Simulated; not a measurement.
Input file for the program: R-CCSD(T)/aug-cc-pV(D+d)Z on CH2O (SMILES C=O) with ghost functions, monomers drawn apart or pushed together. Files ending in .json are basis or fitting sets from the Basis Set Exchange.

Input:
```yaml
crystal:
  periodic: [false, false, false]
  atoms:
    - {symbol: C, position_ang: [0.16596156, -1.28948876, 4.21932105]}
    - {symbol: O, position_ang: [0.87832630, -0.99548046, 3.28067858]}
    - {symbol: H, position_ang: [-0.90253237, -1.03821189, 4.21301448]}
    - {symbol: H, position_ang: [0.59439311, -1.81164746, 5.08263398]}
basis:
  gaussian:
    orbitals: aug-cc-pV_D+d_Z.json
    ghost_atoms:
      - {symbol: Al, position_ang: [0.15416424, 0.33256906, 0.90957960]}
      - {symbol: H, position_ang: [1.05861000, 1.63455962, 1.00343385]}
      - {symbol: H, position_ang: [-1.37151095, 0.45401939, 1.38497158]}
      - {symbol: H, position_ang: [0.49958353, -0.77486270, -0.17499274]}
magnetization: {spin_polarized: false}
correlation: {method: ccsd_t, electrons: outside_noble_gas}
scf: {lower_state_search: off}
```

Output:

```
WARN dft: RAYON_NUM_THREADS=1 ignored (pool sized by the plan → 1); use --threads N
Functional definition: HF
these checks for a lower state are left out or cut short: stability, starts, cluster_reference, orbital_swaps, neighbouring_geometries, increment
integrals: 0.21 GiB planned
1058 factors; integrals over basis functions are off by at most 6.7e-4 eV
mean field: 0.22 GiB planned
mean field evaluation 1: about -3096.9057 eV, gradient 3.1e1 eV
mean field evaluation 2: about -3096.9068 eV, gradient 3.1e1 eV
mean field evaluation 4: about -3098.9284 eV, gradient 2.3e0 eV
mean field evaluation 8: about -3098.9551 eV, gradient 1.2e-1 eV
mean field -3098.95522414 eV, -113.8845039399 hartree, gradient 2.5e-6 eV, S^2 0.000000; 0 other end points of the search recorded, 0 dependent functions left out
2 core orbitals not correlated
reference -3098.95522414 eV, -113.8845039399 hartree; 6, 6 occupied and 115, 115 virtual orbitals, 1058 factors
second order -9.09273484 eV of doubles, -0.00000000 eV of singles
coupled cluster: 0.60 GiB planned
cycle   1  -9.11114833 eV  change   -1.8e-2 eV  update   8.5e-2
cycle   2  -9.39375615 eV  change   -2.8e-1 eV  update   2.7e-2
cycle   3  -9.48316064 eV  change   -8.9e-2 eV  update   1.5e-2
cycle   4  -9.47601697 eV  change    7.1e-3 eV  update   3.6e-3
cycle   5  -9.47624319 eV  change   -2.3e-4 eV  update   1.5e-3
cycle   6  -9.47702120 eV  change   -7.8e-4 eV  update   4.9e-4
cycle   7  -9.47685793 eV  change    1.6e-4 eV  update   1.7e-4
cycle   8  -9.47681233 eV  change    4.6e-5 eV  update   5.3e-5
cycle   9  -9.47682224 eV  change   -9.9e-6 eV  update   2.2e-5
cycle  10  -9.47682247 eV  change   -2.3e-7 eV  update   5.5e-6
perturbative correction -0.32992404 eV, -0.0121244848 hartree
Total energy: -3108.76197065 eV, -114.2448952268 hartree
Checks for a lower state left out: stability, starts, cluster_reference, orbital_swaps, neighbouring_geometries, increment
```

Self-consistency was reached.

Cost: about 10 core-seconds (a rough figure).
